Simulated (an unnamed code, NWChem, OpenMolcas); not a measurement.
Exact exchange and the HOMO–LUMO gap of C4H11N (butylamine)

The species is C4H11N (16 atoms), meant as a singlet with charge 0. As SMILES, `CCCCN`. The shape is that of a PBE0-D4/def2-TZVP optimisation. This is one conformer, not always the lowest.

The HOMO–LUMO gap y, in eV, basis 6-31G(d); a is the functional's share of exact exchange. Programs: unnamed code, NWChem 7.3.0, OpenMolcas 26.06.

| functional | program | a | y (eV) |
| --- | --- | --- | --- |
| r2SCAN | NWChem | 0 | 7.35 |
| TPSS | NWChem | 0 | 6.86 |
| B3LYP | unnamed code | 0.2 | 8.33 |
| PBE0 | OpenMolcas | 0.25 | ? |
| BHLYP | NWChem | 0.5 | 11.33 |

**Question.** Fit y = c + s·a to the known rows and predict PBE0.

**Answer.** 
1. Means of the 4 rows: a = 0.1750, y = 8.467.
2. Σ(Δa)² = 0.1675, Σ(Δa·Δy) = 1.4038, so the slope is 1.4038/0.1675 = 8.3809.
3. Intercept: 8.467 − (8.3809) × 0.1750 = 7.000. The largest residual of the fit is 0.35.
4. PBE0: 7.000 + (8.3809) × 0.25 = 9.10 eV.

The run gave 8.98 eV, so the prediction is off by +0.12 eV, within the scatter of the fit. Exact exchange lowers occupied levels and raises empty ones. The rows mix families of semi-local functionals, which the line can't see.

Wall times with 16 atoms in the input: unnamed code, 6 s on one thread of AMD EPYC 9R45 (Zen 5). The hosts were shared, so the times are rough. The unnamed code was a development build.
